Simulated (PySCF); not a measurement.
# NEVPT2(4,4)/STO-3G run of CHCl (SMILES [CH]Cl)

Aim: the energy change on altering one bond length of CHCl at NEVPT2(4,4)/STO-3G, from 2 runs. 

Program for the calculation: PySCF 2.14.0.

11 further runs of the same task are left out: 1 that didn't finish, 10 set aside as unsound or not needed.

### 1 The system as given

CHCl has 3 atoms, charge 0, and is taken as a triplet. As SMILES, `[CH]Cl`. The coordinates come from a GFN2-xTB relaxation.

Bond lengths: C1–Cl2 1.629 Å, C1–H3 1.069 Å. Angles: Cl2–C1–H3 126.4°.

### 2 The energy at NEVPT2(4,4)/STO-3G

mol.xyz reads:

```xyz
3
CHCl
C     -0.219390    -0.345910    -0.155120
Cl     1.166020    -0.020350     0.636770
H     -0.946630     0.366260    -0.481650
```

job.py reads:

```python
# [CH]Cl
import numpy
from pyscf import gto, scf, mp, mcscf, mrpt

mol = gto.M(
    atom='mol.xyz',
    basis='sto-3g',
    spin=2,
    max_memory=1860,
    verbose=3,
)

mf = mol.ROHF()
mf.conv_tol = 1e-10
mf.kernel()
if not mf.converged:
    mf = mf.newton().run(mf.mo_coeff, mf.mo_occ)

pt = mp.MP2(scf.addons.convert_to_uhf(mf)).run()
noons, natorbs = mcscf.addons.make_natural_orbitals(pt)
print('natural occupations', numpy.round(noons[:40], 4))
cas = mcscf.CASSCF(mf, 4, 4)
cas.fix_spin_(ss=2.0)
cas.natorb = True
cas.kernel(natorbs)
e_pt2 = mrpt.NEVPT(cas).kernel()
e_final = cas.e_tot + e_pt2
print('Final energy', e_final)
```

Launch:

```sh
$ OMP_NUM_THREADS=1 python job.py
```

The program printed:

```text
converged SCF energy = -492.430543868974
E(UMP2) = -492.461249346574  E_corr = -0.030705477599667
E(SCS-UMP2) = -492.463780839553  E_corr = -0.0332369705786523
natural occupations [2.     2.     2.     2.     2.     2.     1.9995 1.9977 1.9976 1.9919
 1.9884 1.002  1.0015 0.0129 0.0084]
CASSCF energy = -492.445900070148
CASCI E = -492.445900070148  E(CI) = -4.92774654756323  S^2 = 2.0000000
Sr    (-1)',   E = -0.00044181906048
Si    (+1)',   E = -0.00530310003403
Sijrs (0)  ,   E = -0.00735570598151
Sijr  (+1) ,   E = -0.00150622142148
Srsi  (-1) ,   E = -0.00062086831728
Srs   (-2) ,   E = -0.00013240110367
Sij   (+2) ,   E = -0.00158131531219
Sir   (0)' ,   E = -0.00481379494385
Nevpt2 Energy = -0.021755226174485
Final energy -492.46765529632245
```

It took 0.74 s on 1 thread of Arm Neoverse V2, shared host; peak memory 0.12 GiB.

### 3 The distorted shape

job.py reads:

```python
import numpy
from pyscf import gto, scf, mp, mcscf, mrpt

molecule = gto.M(
    atom='''
C    1.089641  -1.627815   0.432633
Cl   2.475051  -1.302255   1.224523
H   -0.946630   0.366260  -0.481650
''',
    charge=0,
    spin=2,
    basis='sto-3g',
    max_memory=1860,
    verbose=3,
)

hf = scf.ROHF(molecule)
hf.conv_tol = 1e-10
hf.kernel()
if not hf.converged:
    hf = hf.newton().run(hf.mo_coeff, hf.mo_occ)

pt = mp.MP2(scf.addons.convert_to_uhf(hf)).run()
noons, natorbs = mcscf.addons.make_natural_orbitals(pt)
print('natural occupations', numpy.round(noons[:40], 4))
cas = mcscf.CASSCF(hf, 4, 4)
cas.fix_spin_(ss=2.0)
cas.natorb = True
cas.kernel(natorbs)
e_pt2 = mrpt.NEVPT(cas).kernel()
etot = cas.e_tot + e_pt2
print(f'total energy: {etot:.8f} hartree')
```

Launch:

```sh
$ OMP_NUM_THREADS=1 python job.py
```

The program printed:

```text
converged SCF energy = -492.273378543878
E(UMP2) = -492.30969533155  E_corr = -0.0363167876720392
E(SCS-UMP2) = -492.311515251519  E_corr = -0.0381367076407987
natural occupations [2.     2.     2.     2.     2.     2.     1.9996 1.9969 1.9905 1.989
 1.9831 1.0028 1.     0.0207 0.0175]
CASSCF energy = -492.292374111695
CASCI E = -492.292374111695  E(CI) = -4.22475625067494  S^2 = 2.0000000
Sr    (-1)',   E = -0.00078978034450
Si    (+1)',   E = -0.00016759120945
Sijrs (0)  ,   E = -0.00790514217968
Sijr  (+1) ,   E = -0.01062380439359
Srsi  (-1) ,   E = -0.00017672113977
Srs   (-2) ,   E = -0.00134686044585
Sij   (+2) ,   E = -0.00233344112419
Sir   (0)' ,   E = -0.00131913361672
Nevpt2 Energy = -0.024662474453760
total energy: -492.31703659 hartree
```

Wall time 0.72 s (1 thread of Arm Neoverse V2, shared host); peak memory 0.12 GiB.

### 4 Results

At NEVPT2(4,4)/STO-3G:

| quantity | value |
| --- | --- |
| first shape: total energy | -492.46766 Eh |
| first shape: dipole moment (Hartree–Fock density) | 1.44 D |
| distorted shape: total energy | -492.31704 Eh |
| distorted shape: dipole moment (Hartree–Fock density) | 0.11 D |
| energy change with the C1–H3 bond stretched from 1.069 to 2.993 Å | 4.099 eV |

With the C1–H3 bond stretched from 1.069 to 2.993 Å the energy rises by 4.10 eV (95 kcal/mol). The first shape isn't relaxed at this level, so the change isn't measured from a minimum. The minimal basis adds a large error of its own. Mulliken charges (first shape) of the mean-field density run from -0.09 on Cl2 to +0.09 on H3; they depend strongly on the basis. Mulliken charges (distorted shape) of the mean-field density run from -0.10 on Cl2 to +0.10 on C1.
